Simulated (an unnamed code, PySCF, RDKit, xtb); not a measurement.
# Solving C4H8F+, step by step, part 3 of 3

Task: start from the formula C4H8F+ (charge +1), draw up candidate structures, narrow them down in stages, and characterise the one that lies lowest at 298.15 K.

xtb, the unnamed code and PySCF; isolated molecules.

## Step 13: Putting it together

Energies in kcal/mol from c905a; G adds the thermal terms to the CCSD(T)/def2-SVP + MP2/def2-TZVPP - MP2/def2-SVP energy. The columns left of the relaxed level are at the tight-binding geometries.

| label | SMILES | spin | GFN2-xTB | HF/STO-3G | r2SCAN-D4/def2-SVP | BLYP-D3(BJ)/def2-SVP | HF/def2-SVP | MP2/def2-SVP | CCSD(T)/def2-SVP + MP2/def2-TZVPP - MP2/def2-SVP | G | share at equilibrium | T1 |
| --- | --- | --- | --- | --- | --- | --- | --- | --- | --- | --- | --- | --- |
| c905a | CC[C+](C)F | singlet | 0.0 | 0.0 | 0.0 | 0.0 | 0.0 | 0.0 | 0.0 | 0.0 | 82.5 % | 0.015 |
| c283a | CC[C+](C)F | singlet | -0.6 | 0.8 | -0.2 | 0.6 | 0.8 | 0.4 | -0.3 | 0.9 | 17.5 % | 0.015 |
| c947a | C[C+](C)CF | singlet | -4.2 | 18.1 | 6.1 | 7.1 | 5.0 | 9.8 | 7.9 | 8.2 | < 0.1 % | 0.014 |

Lowest found: c905a, `CC[C+](C)F`, a singlet of point group C1. Bond lengths: C1–C2 1.533 Å, C2–C3 1.461 Å, C3–C4 1.465 Å, C3–F5 1.294 Å, C1–H6 1.107 Å, C1–H7 1.105 Å, C1–H8 1.106 Å, C2–H9 1.121 Å, C2–H10 1.127 Å, C4–H11 1.114 Å, C4–H12 1.119 Å, C4–H13 1.103 Å. Some angles: C1–C2–C3 118.3°, C2–C3–C4 127.1°, C2–C3–F5 117.1°, C4–C3–F5 115.8°, C1–C2–H9 114.3°, C1–C2–H10 112.9°, C3–C2–H9 105.9°, C3–C2–H10 103.2°, C2–C1–H6 111.1°, C2–C1–H7 109.2°.

```xyz
13

C    -1.2534   -0.4104    0.0587
C     0.2374   -0.7633    0.0059
C     0.6169   -2.1738    0.0120
C     1.9645   -2.7271   -0.1441
F    -0.3321   -3.0394    0.1731
H    -1.7865   -0.8012   -0.8290
H    -1.3665    0.6885    0.0735
H    -1.7341   -0.8201    0.9671
H     0.7917   -0.3003   -0.8510
H     0.8209   -0.3353    0.8696
H     2.1591   -3.4751    0.6580
H     1.9794   -3.3212   -1.0918
H     2.7459   -1.9488   -0.1778
```

## Step 14: Density, orbitals and dipole (PBE0/def2-TZVPD)

input.yaml reads:

```yaml
crystal:
  periodic: [false, false, false]
  atoms:
    - {symbol: C, position_ang: [-1.253406, -0.410377, 0.058718]}
    - {symbol: C, position_ang: [0.237424, -0.763279, 0.005946]}
    - {symbol: C, position_ang: [0.616862, -2.173832, 0.011950]}
    - {symbol: C, position_ang: [1.964525, -2.727079, -0.144073]}
    - {symbol: F, position_ang: [-0.332086, -3.039413, 0.173129]}
    - {symbol: H, position_ang: [-1.786543, -0.801194, -0.828951]}
    - {symbol: H, position_ang: [-1.366479, 0.688503, 0.073526]}
    - {symbol: H, position_ang: [-1.734071, -0.820098, 0.967063]}
    - {symbol: H, position_ang: [0.791695, -0.300275, -0.850998]}
    - {symbol: H, position_ang: [0.820947, -0.335329, 0.869648]}
    - {symbol: H, position_ang: [2.159120, -3.475149, 0.658021]}
    - {symbol: H, position_ang: [1.979395, -3.321197, -1.091763]}
    - {symbol: H, position_ang: [2.745895, -1.948810, -0.177795]}
basis:
  gaussian:
    orbitals: def2-TZVPD
total_charge: 1
magnetization:
  spin_polarized: false
hamiltonian:
  xc: pbe0
output:
  forces: true
  orbitals: {seedname: orbitals}
```

Run with:

```
$ dft run input.yaml --threads 2 --pin off --max-ram 4350MiB --events-out events.jsonl --progress --plain --runs-dir runs
```

The log of the run, shortened:

```text
Warning: RAYON_NUM_THREADS=2 ignored (pool sized by the plan → 2); use --threads N
Functional definition: PBE0
  name "PBE0"
[...]
1301 factors; their error is unknown
[...]
mean field -6982.09854914 eV, -256.5873890445 hartree, gradient 7.0e-6 eV, S^2 0.000000; 0 other end points of the search recorded, 0 dependent functions left out
[...]
reference -6982.09858328 eV, -256.5873902992 hartree; 20, 20 occupied and 240, 240 virtual orbitals, 1301 factors
[...]
Atom 8 at     0.791695    -0.300275    -0.850998 Å, force    -0.270634    -0.255993     0.351476 eV/Å
Atom 9 at     0.820947    -0.335329     0.869648 Å, force    -0.267050    -0.233858    -0.339269 eV/Å
Atom 10 at     2.159120    -3.475149     0.658021 Å, force    -0.128833     0.375172    -0.348572 eV/Å
Atom 11 at     1.979395    -3.321197    -1.091763 Å, force    -0.060679     0.296885     0.416107 eV/Å
Atom 12 at     2.745895    -1.948810    -0.177795 Å, force    -0.417843    -0.346689     0.027002 eV/Å
Dipole moment:     0.595254     0.085158    -0.066563 e Å
```

It took 10 s on 2 threads of Intel Xeon at 2.70GHz, shared host; peak memory 0.71 GiB.

## Step 15: Frequencies after a tight-binding relaxation (GFN2-xTB)

start.xyz reads:

```xyz
13
c905a
C     -1.253406    -0.410377     0.058718
C      0.237424    -0.763279     0.005946
C      0.616862    -2.173832     0.011950
C      1.964525    -2.727079    -0.144073
F     -0.332086    -3.039413     0.173129
H     -1.786543    -0.801194    -0.828951
H     -1.366479     0.688503     0.073526
H     -1.734071    -0.820098     0.967063
H      0.791695    -0.300275    -0.850998
H      0.820947    -0.335329     0.869648
H      2.159120    -3.475149     0.658021
H      1.979395    -3.321197    -1.091763
H      2.745895    -1.948810    -0.177795
```

Run with:

```
$ xtb start.xyz --gfn 2 --ohess tight --chrg 1
```

The log of the run, shortened:

```text
[...]
         ::                     SUMMARY                     ::
         :::::::::::::::::::::::::::::::::::::::::::::::::::::
         :: total energy             -16.882716325263 Eh    ::
         :: gradient norm              0.000142673449 Eh/a0 ::
         :: HOMO-LUMO gap              2.282525297258 eV    ::
         ::.................................................::
         :: SCC energy               -17.092717350465 Eh    ::
         :: -> isotropic ES            0.111434818726 Eh    ::
         :: -> anisotropic ES         -0.011672271620 Eh    ::
         :: -> anisotropic XC          0.006778018651 Eh    ::
         :: -> dispersion             -0.004751644027 Eh    ::
         :: repulsion energy           0.210001025202 Eh    ::
         :: add. restraining           0.000000000000 Eh    ::
         :: total charge               1.000000000000 e     ::
         :::::::::::::::::::::::::::::::::::::::::::::::::::::
[...]
          | TOTAL ENERGY              -16.882716325264 Eh   |
          | TOTAL ENTHALPY            -16.768162671674 Eh   |
          | TOTAL FREE ENERGY         -16.805821124154 Eh   |
          | GRADIENT NORM               0.000142574419 Eh/α |
[...]
```

## Step 16: Electronic excitations (TD-B3LYP/def2-SVPD)

An in-house driver calls PySCF's response routines at TD-B3LYP/def2-SVPD; it has no typed input.

The log of the run:

```text
coarse grid: 10392 points
cycle   1  E = -256.4752244564  dE =  6.385e-01  |g| = 6.096e-01  |ddm| = 5.184e+00
cycle   2  E = -256.3484496203  dE =  1.268e-01  |g| = 1.019e+00  |ddm| = 1.962e+00
cycle   3  E = -256.5597730403  dE = -2.113e-01  |g| = 1.037e-01  |ddm| = 1.162e+00
cycle   4  E = -256.5612325921  dE = -1.460e-03  |g| = 5.271e-02  |ddm| = 1.430e-01
cycle   5  E = -256.5617555619  dE = -5.230e-04  |g| = 8.501e-03  |ddm| = 6.129e-02
cycle   6  E = -256.5617730903  dE = -1.753e-05  |g| = 3.022e-03  |ddm| = 1.992e-02
cycle   7  E = -256.5617753070  dE = -2.217e-06  |g| = 3.296e-04  |ddm| = 4.458e-03
final grid: 99416 points
cycle   8  E = -256.6030429959  dE = -2.930e-05  |g| = 4.552e-03  |ddm| = 1.093e-01
cycle   9  E = -256.6030392367  dE =  3.759e-06  |g| = 6.382e-03  |ddm| = 1.308e-02
cycle  10  E = -256.6030477345  dE = -8.498e-06  |g| = 1.014e-03  |ddm| = 6.726e-03
cycle  11  E = -256.6030479114  dE = -1.769e-07  |g| = 1.044e-04  |ddm| = 8.804e-04
cycle  12  E = -256.6030479129  dE = -1.517e-09  |g| = 5.988e-05  |ddm| = 2.372e-04
cycle  13  E = -256.6030479138  dE = -9.057e-10  |g| = 1.049e-05  |ddm| = 1.105e-04
converged SCF energy = -256.6030479138

Static polarisability (au): isotropic 48.529, principal 38.584 45.928 61.076

Singlet excitations
state   eV       nm        f      main configurations
  1   5.0175    247.1   0.00198   H-1->L 0.88
  2   5.0839    243.9   0.05241   H->L 0.92
  3   5.5400    223.8   0.00480   H-2->L 0.93
  4   6.3296    195.9   0.00054   H-3->L 0.93
  5   6.9772    177.7   0.00305   H-5->L 0.95
  6   7.3757    168.1   0.19796   H-4->L 0.92
  7   8.2227    150.8   0.08829   H-6->L 0.96
  8   9.2339    134.3   0.02028   H-7->L 0.92

Triplet excitations (Tamm-Dancoff, eV): 4.5328 4.7081 5.3107
```

The roots found:

| excited state | energy (eV) | strength |
| --- | --- | --- |
| 1 | 5.018 | 0.0020 |
| 2 | 5.084 | 0.0524 |
| 3 | 5.540 | 0.0048 |
| 4 | 6.330 | 0.0005 |
| 5 | 6.977 | 0.0031 |
| 6 | 7.376 | 0.1980 |
| 7 | 8.223 | 0.0883 |
| 8 | 9.234 | 0.0203 |

## Step 17: NMR shieldings (GIAO PBE0/pcSseg-1)

An in-house driver calls PySCF's response routines at GIAO PBE0/pcSseg-1; it has no typed input.

The log of the run:

```text
coarse grid: 10392 points
cycle   1  E = -256.3402088729  dE =  7.001e-01  |g| = 6.009e-01  |ddm| = 2.910e+00
cycle   2  E = -256.2480633985  dE =  9.215e-02  |g| = 9.487e-01  |ddm| = 1.025e+00
cycle   3  E = -256.4197212484  dE = -1.717e-01  |g| = 9.947e-02  |ddm| = 5.502e-01
cycle   4  E = -256.4209759033  dE = -1.255e-03  |g| = 4.632e-02  |ddm| = 8.509e-02
cycle   5  E = -256.4213586666  dE = -3.828e-04  |g| = 5.811e-03  |ddm| = 3.798e-02
cycle   6  E = -256.4213664488  dE = -7.782e-06  |g| = 2.204e-03  |ddm| = 7.153e-03
final grid: 99416 points
cycle   7  E = -256.4559711611  dE = -2.195e-05  |g| = 6.070e-03  |ddm| = 1.989e-02
cycle   8  E = -256.4559656738  dE =  5.487e-06  |g| = 8.315e-03  |ddm| = 9.552e-03
cycle   9  E = -256.4559797909  dE = -1.412e-05  |g| = 1.227e-03  |ddm| = 5.514e-03
cycle  10  E = -256.4559800327  dE = -2.417e-07  |g| = 1.379e-04  |ddm| = 7.416e-04
cycle  11  E = -256.4559800354  dE = -2.754e-09  |g| = 6.390e-05  |ddm| = 1.270e-04
cycle  12  E = -256.4559800364  dE = -9.962e-10  |g| = 1.017e-05  |ddm| = 5.191e-05
converged SCF energy = -256.4559800364

GIAO shielding tensors (ppm)
atom      isotropic    diamagn.    paramagn.     s11        s22        s33       span
  0 C      175.801     247.045     -71.244    169.963    173.067    184.373     14.410
  1 C      127.073     255.915    -128.842     78.342    137.664    165.214     86.872
  2 C     -114.191     256.735    -370.926   -341.784    -63.699     62.909    404.692
  3 C      145.555     252.116    -106.560    106.445    151.900    178.321     71.876
  4 F      -49.197     472.439    -521.636   -316.690   -237.886    406.985    723.675
  5 H       29.207      28.928       0.278     25.110     26.811     35.699     10.589
  6 H       29.122      29.330      -0.207     24.128     26.624     36.616     12.488
  7 H       29.072      28.952       0.120     24.868     26.969     35.378     10.510
  8 H       26.460      31.759      -5.299     22.618     26.672     30.090      7.472
  9 H       26.711      31.127      -4.416     22.755     26.699     30.679      7.924
 10 H       27.169      22.516       4.653     23.557     25.126     32.823      9.266
 11 H       27.261      22.843       4.418     23.836     25.013     32.934      9.098
 12 H       27.132      27.957      -0.825     23.846     27.321     30.229      6.383
```

Isotropic shieldings, averaged over atoms that the bond graph makes equivalent (absolute, not shifts):

| atoms | shielding (ppm) |
| --- | --- |
| C1 | 175.8 |
| C2 | 127.1 |
| C3 | -114.2 |
| C4 | 145.6 |
| F5 | -49.2 |
| H6, H7, H8 | 29.13 |
| H9, H10 | 26.59 |
| H11, H12, H13 | 27.19 |

## Step 18: One electron fewer at the same geometry (PBE0/def2-TZVPD)

Edit input.yaml of step 14 so:

```diff
@@ -17,11 +17,5 @@
 basis:
-  gaussian:
-    orbitals: def2-TZVPD
-total_charge: 1
-magnetization:
-  spin_polarized: false
-hamiltonian:
-  xc: pbe0
-output:
-  forces: true
-  orbitals: {seedname: orbitals}
+  gaussian: {orbitals: def2-TZVPD}
+total_charge: 2
+magnetization: {spin_polarized: true, initial_magnetization: 1}
+hamiltonian: {xc: pbe0}
```

Run with:

```
$ dft run input.yaml --threads 2 --pin off --max-ram 4350MiB --events-out events.jsonl --progress --plain --runs-dir runs
```

The log of the run, shortened:

```text
Warning: RAYON_NUM_THREADS=2 ignored (pool sized by the plan → 2); use --threads N
[... 2 set-up lines as earlier in the session ...]
[...]
1301 factors; their error is unknown
[...]
mean field -6964.48510559 eV, -255.9401069330 hartree, gradient 1.1e-5 eV, S^2 0.755100; 6 other end points of the search recorded, 0 dependent functions left out
reference -6964.48513908 eV, -255.9401081635 hartree; 20, 19 occupied and 240, 241 virtual orbitals, 1301 factors
Total energy: -6964.48513908 eV, -255.9401081635 hartree
```

It took 36 s on 2 threads of Intel Xeon at 2.70GHz, shared host; peak memory 1.1 GiB.

Difference from the parent: 17.61 eV.

## Step 19: One electron more at the same geometry (PBE0/def2-TZVPD)

Edit input.yaml of step 18 so:

```diff
@@ -17,5 +17,10 @@
 basis:
-  gaussian: {orbitals: def2-TZVPD}
-total_charge: 2
-magnetization: {spin_polarized: true, initial_magnetization: 1}
-hamiltonian: {xc: pbe0}
+  gaussian:
+    orbitals: def2-TZVPD
+scf:
+  lower_state_search: off
+hamiltonian:
+  xc: {name: PBE0}
+magnetization:
+  spin_polarized: true
+  initial_magnetization: 1
```

Run with:

```
$ dft run input.yaml --threads 2 --pin off --max-ram 4350MiB --events-out events.jsonl --progress --plain --runs-dir runs
```

The log of the run, shortened:

```text
Warning: RAYON_NUM_THREADS=2 ignored (pool sized by the plan → 2); use --threads N
[... 2 set-up lines as earlier in the session ...]
[...]
1301 factors; their error is unknown
[...]
mean field -6988.71862447 eV, -256.8306723258 hartree, gradient 9.0e-6 eV, S^2 0.755516; 0 other end points of the search recorded, 0 dependent functions left out
reference -6988.71866610 eV, -256.8306738554 hartree; 21, 20 occupied and 239, 240 virtual orbitals, 1301 factors
Total energy: -6988.71866610 eV, -256.8306738554 hartree
Checks for a lower state left out: stability, starts, cluster_reference, orbital_swaps, neighbouring_geometries, increment
```

Run time: 8.1 s. Hardware: 2 threads of Intel Xeon at 2.70GHz, shared host; peak memory 0.78 GiB.

Parent less the species with the added electron: 6.62 eV.

## Step 20: The triplet at the same geometry (PBE0/def2-TZVPD)

Edit input.yaml of step 19 so:

```diff
@@ -19,4 +19,2 @@
     orbitals: def2-TZVPD
-scf:
-  lower_state_search: off
 hamiltonian:
@@ -25,2 +23,3 @@
   spin_polarized: true
-  initial_magnetization: 1
+  initial_magnetization: 2
+total_charge: 1
```

Run with:

```
$ dft run input.yaml --threads 2 --pin off --max-ram 4350MiB --events-out events.jsonl --progress --plain --runs-dir runs
```

The log of the run, shortened:

```text
Warning: RAYON_NUM_THREADS=2 ignored (pool sized by the plan → 2); use --threads N
[... 2 set-up lines as earlier in the session ...]
[...]
1301 factors; their error is unknown
[...]
mean field -6977.19200238 eV, -256.4070767769 hartree, gradient 1.4e-5 eV, S^2 2.006695; 6 other end points of the search recorded, 0 dependent functions left out
reference -6977.19203682 eV, -256.4070780425 hartree; 21, 19 occupied and 239, 241 virtual orbitals, 1301 factors
Total energy: -6977.19203682 eV, -256.4070780425 hartree
```

Run time: 35 s. Hardware: 2 threads of Intel Xeon at 2.70GHz, shared host; peak memory 1.1 GiB.

It lies 4.91 eV above the singlet.

## Step 21: Outcome

The summary covers parts 1 to 3.

| quantity | value |
| --- | --- |
| lowest structure found | CC[C+](C)F, singlet, C1 |
| next finalist | CC[C+](C)F, singlet, 0.9 kcal/mol higher in G |
| share at equilibrium, among the finalists | 82.5 % |
| funnel | 32 starts, 20 minima at GFN2-xTB, 14 screening runs, 2 rescued, 6 relaxed, 3 ranked |
| harmonic wavenumbers, lowest and highest (BLYP-D3(BJ)/def2-SVP) | 22 and 3105 cm⁻¹ |
| rotational constants, same geometry | 0.3064, 0.1164, 0.0886 cm⁻¹ |
| HOMO energy (PBE0/def2-TZVPD) | -15.19 eV |
| LUMO energy (PBE0/def2-TZVPD) | -8.75 eV |
| HOMO–LUMO gap (PBE0/def2-TZVPD) | 6.44 eV |
| lowest excitation (TD-B3LYP/def2-SVPD) | 5.02 eV (f = 0.002) |
| strongest of the states computed, same level | 7.38 eV (f = 0.198) |
| lowest triplet excitation, same level, Tamm-Dancoff | 4.53 eV |
| vertical ionisation energy | 17.61 eV |
| vertical recombination energy (electron added) | 6.62 eV |
| vertical triplet less singlet | +4.91 eV |

`CC[C+](C)F` comes out lowest. The next finalist is drawn with the same bonds. At 0.9 kcal/mol the two aren't resolved. With modes this soft, harmonic terms can't settle so small a difference. r2SCAN-D4/def2-SVP, BLYP-D3(BJ)/def2-SVP, HF/def2-SVP and MP2/def2-SVP already put its bonding pattern lowest among the structures in one piece; GFN2-xTB favours the singlet C[C+](C)CF; HF/STO-3G favours the singlet C1CC[F+]C1 (c894d, not a finalist). 6 minima inside the window were never screened. Lowest found is not proven lowest: the search is finite, and each finalist counts with one conformer. Patterns outside the rules of the enumeration were met only by chance.
